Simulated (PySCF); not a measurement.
# H2P···C2H2···H3P+: magnetic exchange, part 2 of 2

PySCF 2.14.0. Atoms count from 0. The steps go on from the part before.

## 4. Magnetic exchange: PBE/def2-SVP

What the job is given:

```
{"job": {"kind": "bs", "xc": "PBE", "grid": 1, "basis": "def2-SVP", "rks": true}, "charge": 1, "high_spin_multiplicity": 3, "spin_sites": [[[0, 1, 2], 1], [[3, 4, 5, 6], 1]]}
P     -0.066500    -0.176700    -5.356500
H      0.929500     0.795600    -5.356500
H     -1.063000     0.795500    -5.356500
P     -0.066500    -0.176700     4.341700
H     -0.620300     0.552800     5.383600
H      1.023500     0.434900     3.739700
H      0.129300    -1.518600     4.633800
C     -0.066500    -0.176600     0.089500
C     -0.066500    -0.176600    -1.104300
H     -0.066500    -0.176800     1.139200
H     -0.066500    -0.176800    -2.154000
```

With the program's defaults for keys left out, this is: PBE/def2-SVP high-spin, broken-symmetry and restricted single points, gas phase.

Log:

```text
high-spin state, multiplicity 3
final grid: 40488 points
cycle   1  E = -761.7261563168  dE =  1.330e-01  |g| = 3.116e-01  |ddm| = 1.250e+00
cycle   2  E = -759.7818330050  dE =  1.944e+00  |g| = 1.019e+00  |ddm| = 2.727e+00
cycle   3  E = -761.8441880159  dE = -2.062e+00  |g| = 2.347e-01  |ddm| = 2.390e+00
cycle   4  E = -761.7268202407  dE =  1.174e-01  |g| = 3.378e-01  |ddm| = 9.393e-01
cycle   5  E = -761.8677365552  dE = -1.409e-01  |g| = 1.621e-01  |ddm| = 9.011e-01
cycle   6  E = -761.8765650546  dE = -8.828e-03  |g| = 1.188e-01  |ddm| = 8.537e-02
cycle   7  E = -761.7627866055  dE =  1.138e-01  |g| = 2.307e-01  |ddm| = 1.080e+00
cycle   8  E = -761.7715731212  dE = -8.787e-03  |g| = 2.157e-01  |ddm| = 8.775e-02
cycle   9  E = -761.7905698312  dE = -1.900e-02  |g| = 2.075e-01  |ddm| = 1.897e-01
cycle  10  E = -761.7677838244  dE =  2.279e-02  |g| = 2.203e-01  |ddm| = 2.306e-01
[... 15 cycles left out ...]
cycle  26  E = -761.8284725691  dE = -9.414e-02  |g| = 1.774e-01  |ddm| = 7.103e-01
cycle  27  E = -761.8283050183  dE =  1.676e-04  |g| = 2.371e-01  |ddm| = 6.516e-01
cycle  28  E = -761.7811874515  dE =  4.712e-02  |g| = 2.026e-01  |ddm| = 8.873e-01
cycle  29  E = -761.8936915165  dE = -1.125e-01  |g| = 7.870e-02  |ddm| = 1.040e+00
cycle  30  E = -761.7766011088  dE =  1.171e-01  |g| = 2.030e-01  |ddm| = 1.045e+00
cycle  31  E = -761.8822999989  dE = -1.057e-01  |g| = 1.003e-01  |ddm| = 1.063e+00
cycle  32  E = -761.8922168704  dE = -9.917e-03  |g| = 9.002e-02  |ddm| = 2.186e-01
cycle  33  E = -761.7826427514  dE =  1.096e-01  |g| = 2.012e-01  |ddm| = 1.005e+00
cycle  34  E = -761.7766262350  dE =  6.017e-03  |g| = 2.010e-01  |ddm| = 9.621e-02
cycle  35  E = -761.8790205152  dE = -1.024e-01  |g| = 1.084e-01  |ddm| = 1.067e+00
SCF not converged, last energy = -761.8790205152
restart with level shift 0.3
final grid: 40488 points
cycle   1  E = -761.8868595367  dE = -2.771e-02  |g| = 4.085e-02  |ddm| = 5.116e-01
cycle   2  E = -761.8883374400  dE = -1.478e-03  |g| = 1.542e-02  |ddm| = 1.246e-01
cycle   3  E = -761.8886147399  dE = -2.773e-04  |g| = 8.021e-03  |ddm| = 4.759e-02
cycle   4  E = -761.8887844010  dE = -1.697e-04  |g| = 6.453e-03  |ddm| = 2.159e-02
cycle   5  E = -761.8890636224  dE = -2.792e-04  |g| = 7.138e-03  |ddm| = 2.132e-02
cycle   6  E = -761.8896267646  dE = -5.631e-04  |g| = 1.061e-02  |ddm| = 3.027e-02
cycle   7  E = -761.8908019861  dE = -1.175e-03  |g| = 1.657e-02  |ddm| = 4.551e-02
cycle   8  E = -761.8930706530  dE = -2.269e-03  |g| = 2.363e-02  |ddm| = 6.523e-02
cycle   9  E = -761.8967848981  dE = -3.714e-03  |g| = 3.572e-02  |ddm| = 9.293e-02
cycle  10  E = -761.9009590150  dE = -4.174e-03  |g| = 5.945e-02  |ddm| = 1.279e-01
...
cycle  60  E = -761.9134632931  dE =  2.314e-05  |g| = 1.178e-02  |ddm| = 3.136e-03
cycle  61  E = -761.9134890479  dE = -2.575e-05  |g| = 1.116e-02  |ddm| = 2.088e-03
cycle  62  E = -761.9135167547  dE = -2.771e-05  |g| = 1.041e-02  |ddm| = 2.070e-03
cycle  63  E = -761.9135823651  dE = -6.561e-05  |g| = 8.032e-03  |ddm| = 6.211e-03
cycle  64  E = -761.9136010574  dE = -1.869e-05  |g| = 7.702e-03  |ddm| = 2.923e-03
cycle  65  E = -761.9135945619  dE =  6.495e-06  |g| = 8.295e-03  |ddm| = 2.310e-03
cycle  66  E = -761.9135931231  dE =  1.439e-06  |g| = 8.370e-03  |ddm| = 1.733e-03
cycle  67  E = -761.9136006141  dE = -7.491e-06  |g| = 8.127e-03  |ddm| = 1.548e-03
cycle  68  E = -761.9136205556  dE = -1.994e-05  |g| = 7.339e-03  |ddm| = 2.222e-03
cycle  69  E = -761.9136448741  dE = -2.432e-05  |g| = 6.539e-03  |ddm| = 3.559e-03
cycle  70  E = -761.9136351253  dE =  9.749e-06  |g| = 7.307e-03  |ddm| = 2.962e-03
SCF not converged, last energy = -761.9136351253

broken-symmetry state, M_S = 0, start: spins of the second site flipped
final grid: 40488 points
cycle   1  E = -761.8101775519  dE =  9.771e-02  |g| = 2.125e-01  |ddm| = 1.016e+00
cycle   2  E = -760.8211502799  dE =  9.890e-01  |g| = 7.943e-01  |ddm| = 1.665e+00
cycle   3  E = -761.1410950032  dE = -3.199e-01  |g| = 4.827e-01  |ddm| = 5.898e-01
cycle   4  E = -760.9995403727  dE =  1.416e-01  |g| = 6.275e-01  |ddm| = 1.261e+00
cycle   5  E = -761.8300203310  dE = -8.305e-01  |g| = 1.524e-01  |ddm| = 1.226e+00
cycle   6  E = -760.9811085596  dE =  8.489e-01  |g| = 6.454e-01  |ddm| = 1.230e+00
cycle   7  E = -760.9415796172  dE =  3.953e-02  |g| = 6.447e-01  |ddm| = 5.606e-01
cycle   8  E = -760.9597489726  dE = -1.817e-02  |g| = 6.495e-01  |ddm| = 2.783e-01
cycle   9  E = -760.9742707726  dE = -1.452e-02  |g| = 6.523e-01  |ddm| = 6.149e-01
cycle  10  E = -760.9924948395  dE = -1.822e-02  |g| = 6.346e-01  |ddm| = 9.664e-01
[... 15 cycles left out ...]
cycle  26  E = -761.1250370465  dE =  7.021e-01  |g| = 5.008e-01  |ddm| = 1.456e+00
cycle  27  E = -761.0104755093  dE =  1.146e-01  |g| = 6.262e-01  |ddm| = 1.249e+00
cycle  28  E = -760.9886449104  dE =  2.183e-02  |g| = 6.377e-01  |ddm| = 9.278e-01
cycle  29  E = -760.9788358190  dE =  9.809e-03  |g| = 6.452e-01  |ddm| = 9.539e-01
cycle  30  E = -760.9619669951  dE =  1.687e-02  |g| = 6.455e-01  |ddm| = 5.576e-01
cycle  31  E = -760.9761165681  dE = -1.415e-02  |g| = 6.470e-01  |ddm| = 2.592e-01
cycle  32  E = -760.9623477321  dE =  1.377e-02  |g| = 6.466e-01  |ddm| = 3.564e-01
cycle  33  E = -760.9426691302  dE =  1.968e-02  |g| = 6.406e-01  |ddm| = 6.497e-01
cycle  34  E = -745.5837044655  dE =  1.536e+01  |g| = 2.008e+00  |ddm| = 7.578e+00
cycle  35  E = -750.7936630557  dE = -5.210e+00  |g| = 3.097e+00  |ddm| = 1.336e+01
SCF not converged, last energy = -750.7936630557
restart with level shift 0.3
final grid: 40488 points
cycle   1  E = -761.9098215971  dE = -1.931e-03  |g| = 1.489e-02  |ddm| = 6.326e-02
cycle   2  E = -761.9101378659  dE = -3.163e-04  |g| = 6.313e-03  |ddm| = 3.061e-02
cycle   3  E = -761.9102108547  dE = -7.299e-05  |g| = 4.223e-03  |ddm| = 1.754e-02
cycle   4  E = -761.9102444201  dE = -3.357e-05  |g| = 2.294e-03  |ddm| = 9.451e-03
cycle   5  E = -761.9102633323  dE = -1.891e-05  |g| = 1.824e-03  |ddm| = 6.725e-03
cycle   6  E = -761.9102807609  dE = -1.743e-05  |g| = 1.633e-03  |ddm| = 5.817e-03
cycle   7  E = -761.9103005791  dE = -1.982e-05  |g| = 1.853e-03  |ddm| = 6.038e-03
cycle   8  E = -761.9103242913  dE = -2.371e-05  |g| = 2.614e-03  |ddm| = 7.162e-03
cycle   9  E = -761.9103544529  dE = -3.016e-05  |g| = 3.583e-03  |ddm| = 8.294e-03
cycle  10  E = -761.9103968472  dE = -4.239e-05  |g| = 4.681e-03  |ddm| = 9.907e-03
...
cycle  60  E = -761.9262305590  dE = -8.816e-06  |g| = 1.364e-03  |ddm| = 4.074e-03
cycle  61  E = -761.9262330910  dE = -2.532e-06  |g| = 7.527e-04  |ddm| = 3.553e-03
cycle  62  E = -761.9262333630  dE = -2.720e-07  |g| = 1.201e-03  |ddm| = 1.996e-03
cycle  63  E = -761.9262348067  dE = -1.444e-06  |g| = 8.874e-04  |ddm| = 1.123e-03
cycle  64  E = -761.9262361920  dE = -1.385e-06  |g| = 4.858e-04  |ddm| = 1.245e-03
cycle  65  E = -761.9262370065  dE = -8.145e-07  |g| = 4.450e-04  |ddm| = 9.636e-04
cycle  66  E = -761.9262375461  dE = -5.396e-07  |g| = 5.245e-04  |ddm| = 9.811e-04
cycle  67  E = -761.9262381285  dE = -5.824e-07  |g| = 4.967e-04  |ddm| = 8.501e-04
cycle  68  E = -761.9262387035  dE = -5.749e-07  |g| = 4.320e-04  |ddm| = 7.980e-04
cycle  69  E = -761.9262392486  dE = -5.452e-07  |g| = 3.457e-04  |ddm| = 8.026e-04
cycle  70  E = -761.9262394845  dE = -2.359e-07  |g| = 4.930e-04  |ddm| = 9.173e-04
SCF not converged, last energy = -761.9262394845

<S^2> high spin = 2.0041, broken symmetry = 0.6133
E(HS) - E(BS) = 2766.34 cm-1
J_noodleman = -2766.34 cm-1
J_unprojected = -1383.17 cm-1
J_yamaguchi = -1988.98 cm-1

restricted closed-shell singlet
final grid: 40488 points
cycle   1  E = -760.8281742461  dE =  9.846e-01  |g| = 1.114e+00  |ddm| = 2.331e+00
cycle   2  E = -743.4653900958  dE =  1.736e+01  |g| = 3.563e+00  |ddm| = 8.286e+00
cycle   3  E = -761.6277351203  dE = -1.816e+01  |g| = 7.622e-01  |ddm| = 7.561e+00
cycle   4  E = -761.7929188761  dE = -1.652e-01  |g| = 3.599e-01  |ddm| = 9.136e-01
cycle   5  E = -761.8250391284  dE = -3.212e-02  |g| = 2.396e-01  |ddm| = 4.019e-01
cycle   6  E = -761.0981542062  dE =  7.269e-01  |g| = 7.508e-01  |ddm| = 2.103e+00
cycle   7  E = -761.1219238460  dE = -2.377e-02  |g| = 7.098e-01  |ddm| = 1.601e-01
cycle   8  E = -760.9826545197  dE =  1.393e-01  |g| = 8.974e-01  |ddm| = 1.754e+00
cycle   9  E = -761.1569641731  dE = -1.743e-01  |g| = 6.537e-01  |ddm| = 1.744e+00
cycle  10  E = -761.1138462630  dE =  4.312e-02  |g| = 7.206e-01  |ddm| = 1.836e-01
[... 15 cycles left out ...]
cycle  26  E = -760.9363054643  dE =  4.299e-01  |g| = 9.085e-01  |ddm| = 1.189e+00
cycle  27  E = -760.9635467466  dE = -2.724e-02  |g| = 8.743e-01  |ddm| = 1.394e+00
cycle  28  E = -761.0872296197  dE = -1.237e-01  |g| = 7.689e-01  |ddm| = 1.810e+00
cycle  29  E = -761.0227742798  dE =  6.446e-02  |g| = 8.531e-01  |ddm| = 3.062e-01
cycle  30  E = -761.1201773037  dE = -9.740e-02  |g| = 7.134e-01  |ddm| = 3.723e-01
cycle  31  E = -761.1454471259  dE = -2.527e-02  |g| = 6.806e-01  |ddm| = 1.263e-01
cycle  32  E = -761.7998040464  dE = -6.544e-01  |g| = 3.368e-01  |ddm| = 2.092e+00
cycle  33  E = -761.7821955461  dE =  1.761e-02  |g| = 3.916e-01  |ddm| = 1.548e-01
cycle  34  E = -761.8088319259  dE = -2.664e-02  |g| = 3.077e-01  |ddm| = 3.094e-01
cycle  35  E = -760.9163622373  dE =  8.925e-01  |g| = 9.396e-01  |ddm| = 1.745e+00
SCF not converged, last energy = -760.9163622373
restart with level shift 0.3
final grid: 40488 points
cycle   1  E = -760.9720065619  dE =  8.407e-01  |g| = 9.472e-01  |ddm| = 2.199e+00
cycle   2  E = -744.7781067706  dE =  1.619e+01  |g| = 3.075e+00  |ddm| = 8.144e+00
cycle   3  E = -754.0941107118  dE = -9.316e+00  |g| = 1.960e+00  |ddm| = 5.371e+00
cycle   4  E = -761.6893048195  dE = -7.595e+00  |g| = 6.522e-01  |ddm| = 8.851e+00
cycle   5  E = -761.7736999623  dE = -8.440e-02  |g| = 4.204e-01  |ddm| = 3.849e-01
cycle   6  E = -761.8073316970  dE = -3.363e-02  |g| = 3.129e-01  |ddm| = 2.546e-01
cycle   7  E = -761.8281204620  dE = -2.079e-02  |g| = 2.214e-01  |ddm| = 2.054e-01
cycle   8  E = -761.8456826416  dE = -1.756e-02  |g| = 9.759e-02  |ddm| = 3.319e-01
cycle   9  E = -761.8542212887  dE = -8.539e-03  |g| = 5.804e-02  |ddm| = 2.397e-01
cycle  10  E = -761.8974203436  dE = -4.320e-02  |g| = 2.112e-01  |ddm| = 8.784e-01
...
cycle  60  E = -761.9133627126  dE = -8.051e-03  |g| = 3.967e-02  |ddm| = 1.790e-01
cycle  61  E = -761.9117651637  dE =  1.598e-03  |g| = 6.392e-02  |ddm| = 1.371e-01
cycle  62  E = -761.9138866134  dE = -2.121e-03  |g| = 3.886e-02  |ddm| = 5.026e-02
cycle  63  E = -761.9130555380  dE =  8.311e-04  |g| = 5.570e-02  |ddm| = 3.509e-02
cycle  64  E = -761.9102024065  dE =  2.853e-03  |g| = 8.711e-02  |ddm| = 5.364e-02
cycle  65  E = -761.9116485525  dE = -1.446e-03  |g| = 7.066e-02  |ddm| = 3.029e-02
cycle  66  E = -761.9122782808  dE = -6.297e-04  |g| = 6.400e-02  |ddm| = 1.279e-02
cycle  67  E = -761.9108117226  dE =  1.467e-03  |g| = 8.020e-02  |ddm| = 2.822e-02
cycle  68  E = -761.9096176948  dE =  1.194e-03  |g| = 8.996e-02  |ddm| = 2.008e-02
cycle  69  E = -761.9086808255  dE =  9.369e-04  |g| = 9.607e-02  |ddm| = 1.614e-02
cycle  70  E = -761.9078745019  dE =  8.063e-04  |g| = 1.019e-01  |ddm| = 1.532e-02
SCF not converged, last energy = -761.9078745019
```

It took 2.1 min on 1 thread of Intel Xeon Platinum 8488C (Sapphire Rapids), shared host.

Diagnosis: the SCF of the high-spin and the broken-symmetry state did not converge, so J is no result here.

## 5. Magnetic exchange: CASSCF and SC-NEVPT2/def2-SVP (8,8)

The job, as its differences from that of step 4:

```diff
@@ -1,2 +1,2 @@
-{"job": {"kind": "bs", "xc": "PBE", "grid": 1, "basis": "def2-SVP", "rks": true}, "charge": 1, "high_spin_multiplicity": 3, "spin_sites": [[[0, 1, 2], 1], [[3, 4, 5, 6], 1]]}
+{"job": {"kind": "cas", "basis": "def2-SVP", "active": "frontier", "zfs": true, "max": 8, "thr": 0.005}, "charge": 1, "high_spin_multiplicity": 3, "spin_sites": [[[0, 1, 2], 1], [[3, 4, 5, 6], 1]]}
 P     -0.066500    -0.176700    -5.356500
```

With the program's defaults for keys left out, this is: CASSCF and SC-NEVPT2/def2-SVP spin states, gas phase.

Log:

```text
start orbitals: natural orbitals of the high-spin HF determinant (converged)
active space: 8 electrons in 8 orbitals, 20 closed; orbitals optimised for multiplicities 3 1
macro   0  E = -760.5625342075  dE =  0.000e+00  |g| = 1.419e-02
macro   1  E = -760.5625870953  dE = -5.289e-05  |g| = 5.485e-03
macro   2  E = -760.5625977022  dE = -1.061e-05  |g| = 1.401e-03
macro   3  E = -760.5625982635  dE = -5.613e-07  |g| = 5.799e-04
macro   4  E = -760.5625984389  dE = -1.754e-07  |g| = 1.769e-04
macro   5  E = -760.5625985271  dE = -8.819e-08  |g| = 2.634e-04
CASSCF converged, mean energy = -760.5625985271
2S+1 = 3  root 0  E(CAS) = -760.56259835  E(NEVPT2) = -761.01754152  occupations 2.000 2.000 2.000 1.000 1.000 0.000 0.000 0.000
2S+1 = 3  root 1  E(CAS) = -760.44944840  occupations 2.000 2.000 2.000 1.000 1.000 0.000 0.000 0.000
2S+1 = 1  root 0  E(CAS) = -760.56259871  E(NEVPT2) = -761.01754215  occupations 2.000 2.000 2.000 1.003 0.997 0.000 0.000 0.000
2S+1 = 1  root 1  E(CAS) = -760.44944802  occupations 2.000 2.000 2.000 1.000 1.000 0.000 0.000 0.000
2S+1 = 1  root 2  E(CAS) = -760.43462446  occupations 2.000 2.000 1.991 1.956 0.044 0.004 0.003 0.003
D(spin-spin) = -0.0033 cm-1, E/D = 0.001
D(spin-orbit) = -0.0002 cm-1, D(total) = -0.0033 cm-1, E/D = 0.031
```

Wall time 5.5 s (1 thread of Intel Xeon Platinum 8488C (Sapphire Rapids), shared host).

J and the spin gap of this run are not to be taken as properties: an active orbital stays filled, so NEVPT2 hangs on an arbitrary choice.

## 6. Spin gaps side by side

J for H = −2J S1·S2; the gap is low spin less high spin (projected; unprojected where the broken-symmetry state collapsed; or NEVPT2):

```
step                                level  geometry  J (cm⁻¹)  gap (kcal/mol)   time
   2  CASSCF and SC-NEVPT2/def2-SVP (2,2)       one         0             0.0  3.6 s
   3                          HF/def2-SVP       one         0             0.0  2.7 s
```

CASSCF times leave out a start SCF that an earlier step had already made.

## 7. Summary of results

The summary covers parts 1 to 2.

```
                                                                 quantity                                                            value
                 J (CASSCF) (step 2, CASSCF and SC-NEVPT2/def2-SVP (2,2))                                                           0 cm⁻¹
                 J (NEVPT2) (step 2, CASSCF and SC-NEVPT2/def2-SVP (2,2))                                                           0 cm⁻¹
low less high spin (NEVPT2) (step 2, CASSCF and SC-NEVPT2/def2-SVP (2,2))                                                     0.0 kcal/mol
         diradical index y0 (step 2, CASSCF and SC-NEVPT2/def2-SVP (2,2))                                                             1.00
                                                                        J  0 (HF/def2-SVP) to 0 cm⁻¹ (CASSCF and SC-NEVPT2/def2-SVP (2,2))
                                                                     runs                               1 failed, 0 ended on unsound input
```

In words: Step 5 is set aside for J and the spin gap: an active orbital stays filled, so NEVPT2 hangs on an arbitrary choice. The levels with a meaningful J give a negligible coupling, from 0 to 0 cm⁻¹.
